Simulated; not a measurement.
A nudged elastic band was laid between two geometries of BH$_{2}$O (4 atoms, charge 0, multiplicity 2).

Theory: UKS BHLYP-D4/def2-SVPD.

```json
{"movable images": "9", "climbing image": "yes", "spring": "5.0 eV/Å²", "optimiser": "quadratic models (default)", "start path": "through a guess of the saddle point", "force threshold": "0.05 eV/Å", "iteration limit": "60", "end points": "relaxed"}
```

Image 0:

```xyz
4
Properties=species:S:1:pos:R:3
B -0.013 -0.477 0.397
O 0.132 0.532 -0.452
H -1.064 -1.034 0.540
H 1.001 0.920 -0.505
```

Image 10:

```xyz
4
Properties=species:S:1:pos:R:3
B 0.032 -0.034 0.018
O -0.645 0.664 -0.831
H -0.529 -0.916 0.615
H 1.197 0.226 0.178
```

(1) What changes between the two ends?

(2) Give the energies along the band, and the barrier.

(3) What is the geometry of the highest image?

(4) What are the harmonic wavenumbers there?

## Answers

(1) Bonds broken: O2–H4. Bonds formed: B1–H4.

(2) It converged. The highest image is number 5 of 0 to 10, 1.44 eV above the first end and 1.57 eV above the last; the last end lies 0.14 eV below the first. A vibrational analysis at the climbing image gives one clearly imaginary mode, 1998i cm⁻¹: a first-order saddle point.

| image | path coordinate (Å) | energy (eV) | O2–H4 (Å) | B1–H4 (Å) |
| --- | --- | --- | --- | --- |
| 0 | 0.00 | 0.00 | 0.95 | 1.95 |
| 1 | 0.16 | 0.07 | 0.95 | 1.83 |
| 2 | 0.32 | 0.29 | 0.96 | 1.70 |
| 3 | 0.48 | 0.64 | 0.98 | 1.56 |
| 4 | 0.64 | 1.12 | 1.05 | 1.43 |
| 5 | 0.80 | 1.44 | 1.21 | 1.34 |
| 6 | 0.97 | 1.10 | 1.41 | 1.30 |
| 7 | 1.15 | 0.58 | 1.61 | 1.26 |
| 8 | 1.32 | 0.18 | 1.80 | 1.23 |
| 9 | 1.49 | -0.06 | 1.98 | 1.21 |
| 10 | 1.67 | -0.14 | 2.14 | 1.20 |

(3) 
```xyz
4
Properties=species:S:1:pos:R:3
B -0.050 -0.272 0.143
O -0.113 0.841 -0.513
H -0.786 -1.096 0.592
H 1.004 0.466 -0.242
```

(4) 1998i, 684, 925, 1493, 2208, 2707 cm⁻¹.

The run took 100 s on 1 thread of Arm Neoverse V1, on a shared host, peak memory 0.11 GiB.
